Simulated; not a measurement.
`C#CCCS` + H₂O → `C#CCO` + CH₃SH at 500 K and 1 bar (formal hydrolysis of a C–C bond).

Calculated with an electronic-structure code (gas phase, PBE0-D4/def2-TZVP geometries, no zero-point term in ΔE). CBS: MP2 limit from def2 TZ/QZ plus the TZ coupled-cluster correction, frozen cores. This one scheme is used for every species. One conformer a species, not always the lowest.

```json
{"species": "`C#CCCS`", "CCSD(T)/CBS energy (Eh)": "-553.52820", "H − E (kJ/mol)": "266.1", "S (J/(mol·K))": "388.1"}
{"species": "H₂O", "CCSD(T)/CBS energy (Eh)": "-76.37941", "H − E (kJ/mol)": "73.2", "S (J/(mol·K))": "206.3"}
{"species": "`C#CCO`", "CCSD(T)/CBS energy (Eh)": "-191.65368", "H − E (kJ/mol)": "193.9", "S (J/(mol·K))": "329.2"}
{"species": "CH₃SH", "CCSD(T)/CBS energy (Eh)": "-438.22835", "H − E (kJ/mol)": "145.1", "S (J/(mol·K))": "283.7"}
```

H − E and S are ideal-gas, rigid-rotor, harmonic terms from PBE0-D4/def2-TZVP, for one conformer and one mirror image of each species. 1 Eh = 2625.50 kJ/mol, R = 8.31446 J/(mol·K).

Task: By hand: ΔE, ΔH, ΔS and ΔG.

Result: ΔE = (-191.65368) + (-438.22835) − (-553.52820) − (-76.37941) = 0.02558 Eh = 67.2 kJ/mol. Δ(H − E) = 193.9 + 145.1 − 266.1 − 73.2 = -0.3, so ΔH = 66.9 kJ/mol. ΔS = 329.2 + 283.7 − 388.1 − 206.3 = 18.5 J/(mol·K). ΔG = 66.9 − 500 × (18.5)/1000 = 57.7 kJ/mol.

Task: By hand: the equilibrium constant, and the temperature at which ΔG would vanish if ΔH and ΔS stayed fixed.

Result: log₁₀ K = −ΔG/(RT ln 10) = -6.0. ΔG = 0 at ΔH/ΔS = 3616 K, far beyond where these terms or the molecules hold.

ΔH outweighs TΔS. A doubt of 5 kJ/mol in ΔE shifts log₁₀ K by 0.5 here. Other conformers and mirror images would add mixing entropy, several J/(mol·K) or more a flexible species. These are equilibria of isolated gas molecules and say nothing of rates. Largest T1 diagnostic: 0.012 (customary marks: 0.02 for closed shells, 0.045 for open ones).

Wall-clock times of runs on species here (3 to 11 atoms): PBE0-D4/def2-TZVP relaxation (4 runs), 0.8 to 28 s each; PBE0-D4/def2-TZVP vibrational analysis (4 runs), 0.8 s to 2.4 min each. They ran on 2 to 4 threads of Arm Neoverse V1 or Intel Xeon 6975P-C (where recorded). Some hosts were shared, and the program was a development build.
